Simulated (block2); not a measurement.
# O2F (SMILES [O]OF): DMRG/STO-6G

Aim: the vertical ionisation energy of O2F at DMRG/STO-6G, from 2 runs. The job is set up through a Python script.

The results are computed with block2 0.5.4.

6 further runs of the same task are left out: 2 that didn't finish, 4 set aside as unsound or not needed.

### Step 1. Starting point

O2F has 3 atoms, charge 0, and is taken as a doublet. As SMILES, `[O]OF`. The coordinates come from a GFN2-xTB relaxation.

Bond lengths: O1–O2 1.194 Å. A long bond or contact: O2–F3 1.563 Å.

### Step 2. The energy at DMRG/STO-6G

The input, mol.xyz:

```xyz
3
FO2
O      0.949760    -0.292600     0.491570
O      0.124690     0.486900     0.122000
F     -1.074440    -0.194290    -0.613560
```

The input, dmrg.py:

```python
import numpy as np
from pyscf import cc, dft, gto, mcscf, mp, scf
from pyblock2._pyscf.ao2mo import integrals as itg
from pyblock2.driver.core import DMRGDriver, SymmetryTypes
from scipy.stats import linregress

geom = "mol.xyz"
mol = gto.M(
    atom=geom,
    basis="sto-6g",
    spin=1,
    verbose=3,
)
print("basis functions               : %d" % (mol.nao))
mf = scf.ROHF(mol)
mf.conv_tol = 1e-10
mf.max_cycle = 200
mf.kernel()
if not mf.converged:
    mf = mf.newton().run(mf.mo_coeff, mf.mo_occ)
print(f"E(SCF)                        : {mf.e_tot:.10f}")
ref = scf.UHF(mol).run(mf.make_rdm1(), conv_tol=1e-10)
pt = mp.MP2(ref, frozen=3).run()
mycc = cc.CCSD(ref, frozen=3)
mycc.max_cycle = 150
mycc.kernel()
print(f"MP2 total energy              : {pt.e_tot:.10f}")
if mycc.converged:
    print("E(CCSD)                       : %.10f" % (mycc.e_tot))
    print(f"CCSD(T) total energy          : {mycc.e_tot + mycc.ccsd_t():.10f}")
ks = dft.UKS(mol, xc="r2scan").set(conv_tol=1e-9, verbose=3).run(mf.make_rdm1())
if ks.converged:
    print("E(r2SCAN)                     : %.8f" % (ks.e_tot))
ks = dft.UKS(mol, xc="bhandhlyp").set(conv_tol=1e-9, verbose=3).run(mf.make_rdm1())
if ks.converged:
    print(f"E(BHLYP)                      : {ks.e_tot:.8f}")
ks = dft.UKS(mol, xc="pbe").set(conv_tol=1e-9, verbose=3).run(mf.make_rdm1())
if ks.converged:
    print(f"E(PBE)                        : {ks.e_tot:.8f}")
ks = dft.UKS(mol, xc="wb97x").set(conv_tol=1e-9, verbose=3).run(mf.make_rdm1())
if ks.converged:
    print(f"E(wB97X)                      : {ks.e_tot:.8f}")
occ_no, mo = mcscf.addons.make_natural_orbitals(mp.MP2(mf.to_uhf(), frozen=3).run())
mf.mo_coeff = mo
ncas, n_elec, spin, ecore, h1e, g2e, orb_sym = itg.get_rhf_integrals(mf, ncore=3, ncas=12, pg_symm=False, g2e_symm=1)
dmrg = DMRGDriver(scratch="./tmp", symm_type=SymmetryTypes.SU2, stack_mem=1500 << 20, n_threads=1)
idx = dmrg.orbital_reordering(h1e, g2e, method="fiedler")
print("orbital order:", idx.tolist())
h1e = h1e[np.ix_(idx, idx)]
g2e = g2e[np.ix_(idx, idx, idx, idx)]
orb_sym = np.array(orb_sym)[idx]
dmrg.initialize_system(n_sites=ncas, n_elec=n_elec, spin=spin, orb_sym=orb_sym)
mpo = dmrg.get_qc_mpo(h1e=h1e, g2e=g2e, ecore=ecore, iprint=0)
occs = np.array([1.8] * 9 + [1.0] * 1 + [0.2] * 2)[idx]
psi = dmrg.get_random_mps(tag="GS", bond_dim=25, nroots=1, occs=occs)
bond_dims = [25] * 2 + [50] * 3 + [100] * 3
noises = [0.0001] * 2 + [0.0001] * 3 + [1e-05] * 3 + [0]
thrds = [1e-08] * 8
e = dmrg.dmrg(mpo, psi, n_sweeps=14, tol=1e-06, bond_dims=bond_dims, noises=noises, thrds=thrds, iprint=1)
ms, dws, es = dmrg.get_dmrg_results()
print("DW                            : %.3e" % (dws[-1]))
print("E(final)                      : %.10f" % (e))
dm1 = dmrg.get_1pdm(psi)
print("NOONs                         :", np.round(np.linalg.eigvalsh(dm1)[::-1], 5).tolist())
c_act = mf.mo_coeff[:, 3:15][:, idx]
dm_ao = c_act @ dm1 @ c_act.T + 2 * mf.mo_coeff[:, :3] @ mf.mo_coeff[:, :3].T
print("dipole / D                    :", np.round(scf.hf.dip_moment(mol, dm_ao, verbose=0), 4).tolist())
print("largest bipartite entropy     : %.4f" % (max(dmrg.get_bipartite_entanglement(psi))))
csf, coef = dmrg.get_csf_coefficients(psi, cutoff=0.05, iprint=1)
print(f"leading coefficient squared   : {np.max(np.abs(coef)) ** 2:.4f}")
psi = dmrg.adjust_mps(psi, dot=2)[0]
back = [90, 75, 60, 45]
dmrg.dmrg(mpo, psi, n_sweeps=4 * len(back), tol=0, bond_dims=[m for m in back for _ in range(4)], noises=[0] * (4 * len(back)), thrds=[1e-9] * (4 * len(back)), iprint=1)
ms, dws, es = dmrg.get_dmrg_results()
ms, dws, es = ms[3::4], dws[3::4], np.array(es)[3::4, 0]
fit = linregress(dws, es)
print("bond dimensions               :", np.round(ms, 1).tolist())
print("discarded weights             :", np.round(dws, 12).tolist())
print("E(M)                          :", np.round(es, 9).tolist())
print("E(DW -> 0)                    : %.8f" % (fit.intercept))
print("extrapolation error           : %.3e" % (abs(fit.intercept - es.min()) / 5))
ci = mcscf.CASCI(mf, 12, (10, 9))
ci.fix_spin_(ss=0.75)
ci.fcisolver.conv_tol = 1e-10
ci.fcisolver.max_cycle = 200
ci.kernel()
print("exact diagonalisation         : %.10f" % (ci.e_tot))
```

Launch:

```bash
$ python dmrg.py
```

The log of the run:

```text
basis functions               : 15
[... 2 lines left out ...]
converged SCF energy = -247.894412583463  <S^2> = 0.75394986  2S+1 = 2.003946
[... 6 lines left out ...]
CCSD(T) total energy          : -248.0661910108
[... 2 lines left out ...]
SCF not converged.
[... 1 line left out ...]
converged SCF energy = -248.730278444078  <S^2> = 0.75305913  2S+1 = 2.0030568
[... 35 lines left out ...]
E(final)                      : -248.0708514985
[... 6 lines left out ...]
Sum of weights of included CSF =    0.973207947605532
[... 55 lines left out ...]
Sweep =   12 | Direction = backward | Bond dimension =   45 | Noise =  0.00e+00 | Dav threshold =  1.00e-09
Time elapsed =     10.569 | E =    -248.0708410634 | DE = 1.33e-06 | DW = 1.98362e-05

Sweep =   13 | Direction =  forward | Bond dimension =   45 | Noise =  0.00e+00 | Dav threshold =  1.00e-09
Time elapsed =     11.091 | E =    -248.0707891602 | DE = 5.19e-05 | DW = 1.13659e-05

Sweep =   14 | Direction = backward | Bond dimension =   45 | Noise =  0.00e+00 | Dav threshold =  1.00e-09
Time elapsed =     11.580 | E =    -248.0707896162 | DE = -4.56e-07 | DW = 1.14765e-05

Sweep =   15 | Direction =  forward | Bond dimension =   45 | Noise =  0.00e+00 | Dav threshold =  1.00e-09
Time elapsed =     12.094 | E =    -248.0707899428 | DE = -3.27e-07 | DW = 1.14101e-05

bond dimensions               : [90, 75, 60, 45]
discarded weights             : [1.8463e-08, 2.87514e-07, 1.302354e-06, 1.1410056e-05]
E(M)                          : [-248.070851481, -248.070850881, -248.07084239, -248.070789943]
E(DW -> 0)                    : -248.07085119
extrapolation error           : 5.728e-08
CASCI E = -248.070851511835  E(CI) = -94.2880880009634  S^2 = 0.7500000
exact diagonalisation         : -248.0708515118
```

It took 32 s on 1 thread of Arm Neoverse V1, shared host; peak memory 0.31 GiB.

### Step 3. The singlet cation: the energy at DMRG/STO-6G

mol.xyz is that of step 2.

The input, job.py:

```python
import numpy as np
from pyscf import cc, dft, gto, lo, mcscf, mp, scf
from pyblock2._pyscf.ao2mo import integrals as itg
from pyblock2.driver.core import DMRGDriver, SymmetryTypes

mol = gto.M(atom="mol.xyz", basis="sto-6g", charge=1, spin=0, verbose=3, max_memory=2000)
print("basis functions          = %d" % (mol.nao))
mf = scf.RHF(mol)
mf.conv_tol = 1e-10
mf.max_cycle = 200
mf.kernel()
if not mf.converged:
    mf = mf.newton().run(mf.mo_coeff, mf.mo_occ)
print(f"SCF energy               = {mf.e_tot:.10f}")
# single-reference ladder for comparison
ref = mf
pt = mp.MP2(ref, frozen=3).run()
mycc = cc.CCSD(ref, frozen=3)
mycc.max_cycle = 150
mycc.kernel()
print("E(MP2)                   = %.10f" % (pt.e_tot))
if mycc.converged:
    print("E(CCSD)                  = %.10f" % (mycc.e_tot))
    print("CCSD(T) total energy     = %.10f" % (mycc.e_tot + mycc.ccsd_t()))
    print("T1 diagnostic            = %.4f" % (mycc.get_t1_diagnostic()))
# a few density functionals on the same geometry and basis
ks = dft.RKS(mol, xc="r2scan").set(conv_tol=1e-9, verbose=3).run()
if ks.converged:
    print("E(r2SCAN)                = %.8f" % (ks.e_tot))
ks = dft.RKS(mol, xc="bhandhlyp").set(conv_tol=1e-9, verbose=3).run()
if ks.converged:
    print("E(BHLYP)                 = %.8f" % (ks.e_tot))
ks = dft.RKS(mol, xc="pbe").set(conv_tol=1e-9, verbose=3).run()
if ks.converged:
    print(f"E(PBE)                   = {ks.e_tot:.8f}")
ks = dft.RKS(mol, xc="wb97x").set(conv_tol=1e-9, verbose=3).run()
if ks.converged:
    print("E(wB97X)                 = %.8f" % (ks.e_tot))
# localise doubly occupied and virtual orbitals apart
mo = mf.mo_coeff.copy()
for a, b in ((3, 12), (12, 15)):
    if b - a > 1:
        mo[:, a:b] = lo.PM(mol, mo[:, a:b]).kernel()
mf.mo_coeff = mo
ncas, n_elec, spin, ecore, h1e, g2e, orb_sym = itg.get_rhf_integrals(mf, ncore=3, ncas=12, pg_symm=False, g2e_symm=1)
drv = DMRGDriver(scratch="./tmp", symm_type=SymmetryTypes.SU2, stack_mem=1500 << 20, n_threads=1)
# orbital ordering
idx = drv.orbital_reordering(h1e, g2e, method="fiedler")
print("orbital order:", idx.tolist())
h1e = h1e[np.ix_(idx, idx)]
g2e = g2e[np.ix_(idx, idx, idx, idx)]
orb_sym = np.array(orb_sym)[idx]
drv.initialize_system(n_sites=ncas, n_elec=n_elec, spin=spin, orb_sym=orb_sym)
mpo = drv.get_qc_mpo(h1e=h1e, g2e=g2e, ecore=ecore, iprint=0)
occs = np.array([1.8] * 9 + [0.2] * 3)[idx]
mps = drv.get_random_mps(tag="GS", bond_dim=50, nroots=1, occs=occs)
bond_dims = [50] * 2 + [75] * 2 + [100] * 4
noises = [0.0001] * 2 + [0.0001] * 2 + [1e-05] * 4 + [0]
thrds = [1e-08] * 8
e = drv.dmrg(mpo, mps, n_sweeps=14, tol=1e-06, bond_dims=bond_dims, noises=noises, thrds=thrds, iprint=1)
ms, dws, es = drv.get_dmrg_results()
print("DW                       = %.3e" % (dws[-1]))
print(f"E(final)                 = {e:.10f}")
csf, coef = drv.get_csf_coefficients(mps, cutoff=0.08, iprint=1)
print(f"leading coefficient squared = {np.max(np.abs(coef)) ** 2:.4f}")
# FCI check
ci = mcscf.CASCI(mf, 12, (9, 9))
ci.fix_spin_(ss=0)
ci.fcisolver.conv_tol = 1e-10
ci.fcisolver.max_cycle = 200
ci.kernel()
print(f"E(FCI)                   = {ci.e_tot:.10f}")
```

Launch:

```bash
$ python job.py
```

The log of the run:

```text
basis functions          = 15
converged SCF energy = -247.514442308511
SCF energy               = -247.5144423085
E(RMP2) = -247.70462534662  E_corr = -0.190183038108607
E(SCS-RMP2) = -247.712388745337  E_corr = -0.197946436825624
E(CCSD) = -247.7526968983194  E_corr = -0.2382545898083225
E(MP2)                   = -247.7046253466
E(CCSD)                  = -247.7526968983
CCSD(T) correction = -0.0131965563163566
CCSD(T) total energy     = -247.7658934546
T1 diagnostic            = 0.0576
converged SCF energy = -248.553528093169
E(r2SCAN)                = -248.55352809
converged SCF energy = -248.461277789754
E(BHLYP)                 = -248.46127779
converged SCF energy = -248.404014058041
E(PBE)                   = -248.40401406
converged SCF energy = -248.551021185758
E(wB97X)                 = -248.55102119
orbital order: [6, 7, 1, 10, 3, 8, 4, 11, 5, 9, 0, 2]

[... 27 lines left out ...]
DW                       = 5.660e-07
E(final)                 = -247.7751539997
mps center changed (temporarily)
DTRIE T =      0.002
Number of CSF =         15 (cutoff =      0.08)
Sum of weights of included CSF =    0.894057976390862

CSF          0 222022202022  =   -0.736274946598060
CSF          1 2+2022202-22  =    0.312360697947555
CSF          2 2+2+-2202-22  =   -0.211054408077405
CSF          3 2+2+22-02-22  =    0.208893242438839
CSF          4 2+2+22202--2  =   -0.195057558355266
CSF          5 222202202022  =    0.162908326867650
CSF          6 222022200222  =    0.157357994573442
CSF          7 222+222020-2  =   -0.133210636226316
CSF          8 222+22-02022  =   -0.118618882318054
CSF          9 2+2+2-202-22  =   -0.092919134927553
CSF         10 22202220+-22  =   -0.088765983135007
CSF         11 222+-2202022  =    0.088760510845620
CSF         12 2222+2-02022  =    0.087836929113009
CSF         13 2+2-+2202-22  =    0.080810087462196
CSF         14 222+22-0+-22  =   -0.080041292490406
leading coefficient squared = 0.5421
CASCI E = -247.775155748025  E(CI) = -93.9913262737065  S^2 = 0.0000000
E(FCI)                   = -247.7751557480
```

Wall time 20 s (1 thread of Arm Neoverse V1, shared host); peak memory 0.29 GiB.

### Step 4. Outcome

At DMRG/STO-6G, 3 core orbitals frozen:

```
                                                                   quantity          value
                                           run 1, DMRG/STO-6G: total energy  -248.07085 Eh
run 1, DMRG/STO-6G: dipole moment (of the density that the program reports)         0.16 D
                                               singlet cation: total energy  -247.77515 Eh
                             singlet cation: T1 diagnostic of the CCSD step          0.058
                         vertical ionisation energy (to the singlet cation)       8.046 eV
```

**Reading.** The vertical ionisation energy comes to 8.05 eV (186 kcal/mol). Only the singlet of the ionised species was computed; a triplet could lie lower. In a minimal basis such a difference can be off by several eV, whatever the method. The T1 diagnostic (singlet cation) of 0.058 is above the customary mark for such species, so a single reference may not serve.
